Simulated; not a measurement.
in.yaml

```yaml
crystal:
  periodic: [false, false, false]
  atoms:
    - {symbol: As, position_ang: [0.000000, 0.000000, 0.000000]}
    - {symbol: Li, position_ang: [0.000000, 0.000000, 2.395300]}
basis:
  gaussian: {orbitals: cc-pVDZ}
total_charge: 1
magnetization: {spin_polarized: true, initial_magnetization: 1}
correlation: {method: bccd, electrons: outside_noble_gas}
```

```sh
$ dft run in.yaml --threads 1 --pin off --events-out ev --progress --plain --max-ram 2393MiB
```

Log:

```
459 factors; integrals over basis functions are off by at most 5.0e-4 eV
mean field evaluation 1: about -60990.0824 eV, gradient 6.4e0 eV
mean field evaluation 2: about -60990.0941 eV, gradient 6.4e0 eV
mean field evaluation 4: about -60990.3659 eV, gradient 4.7e-1 eV
mean field evaluation 8: about -60990.3679 eV, gradient 3.6e-6 eV
mean field evaluation 16: about -60991.1164 eV, gradient 1.2e-1 eV
mean field evaluation 32: about -60990.3679 eV, gradient 1.5e-3 eV
mean field evaluation 64: about -60990.9502 eV, gradient 2.3e-3 eV
mean field evaluation 96: about -60990.3679 eV, gradient 5.6e-6 eV
mean field evaluation 128: about -60991.1150 eV, gradient 7.1e-2 eV
mean field evaluation 160: about -60991.1020 eV, gradient 1.3e-1 eV
...
mean field -60991.11649432 eV, -2241.3821899028 hartree, gradient 2.0e-6 eV, S^2 1.695691; 17 other end points of the search recorded, 0 dependent functions left out
determinant -60991.11649432 eV, -2241.3821899028 hartree, with singles and doubles -60993.05048711 eV, -2241.4532628269 hartree
determinant -60990.96358379 eV, -2241.3765705444 hartree, with singles and doubles -60993.01461477 eV, -2241.4519445427 hartree
determinant -60990.94961790 eV, -2241.3760573075 hartree, with singles and doubles -60993.01986733 eV, -2241.4521375706 hartree
determinant -60989.52864687 eV, -2241.3238375852 hartree, with singles and doubles -60991.86035617 eV, -2241.4095263214 hartree
determinant -60991.11649432 eV, -2241.3821899028 hartree, with singles and doubles -60993.12006894 eV, -2241.4558199120 hartree
determinant -60990.96358379 eV, -2241.3765705444 hartree, with singles and doubles -60993.04844683 eV, -2241.4531878477 hartree
determinant -60990.94961790 eV, -2241.3760573075 hartree, with singles and doubles -60993.05278102 eV, -2241.4533471265 hartree
15 core orbitals not correlated: weight in the atoms' cores, before any rotation towards them, 1.000 or more for the frozen orbitals, at most 0.000 for the correlated occupied ones
reference -60991.11649432 eV, -2241.3821899028 hartree; 3, 2 occupied and 23, 24 virtual orbitals, 459 factors
second order -1.29800133 eV of doubles, -0.00000000 eV of singles
...
cycle  12  -2.01580623 eV  change   -1.0e-5 eV  update   3.0e-5
cycle  13  -2.01583025 eV  change   -2.4e-5 eV  update   2.7e-5
cycle  14  -2.01585354 eV  change   -2.3e-5 eV  update   1.9e-5
cycle  15  -2.01585976 eV  change   -6.2e-6 eV  update   1.1e-5
cycle  16  -2.01585725 eV  change    2.5e-6 eV  update   8.7e-6
cycle  17  -2.01584836 eV  change    8.9e-6 eV  update   7.0e-6
cycle  18  -2.01583594 eV  change    1.2e-5 eV  update   5.1e-6
cycle  19  -2.01582561 eV  change    1.0e-5 eV  update   3.3e-6
cycle  20  -2.01581963 eV  change    6.0e-6 eV  update   1.8e-6
cycle  21  -2.01581800 eV  change    1.6e-6 eV  update   6.3e-7
WARN: the results are in doubt because among natural orbitals full CI differs from the method by +0.563 eV
Total energy: -60993.13231233 eV, -2241.4562698480 hartree
In doubt: among natural orbitals full CI differs from the method by +0.563 eV
```

Ran on 1 thread of Arm Neoverse V1, shared host: 8 s wall, 0.17 GiB peak host memory.
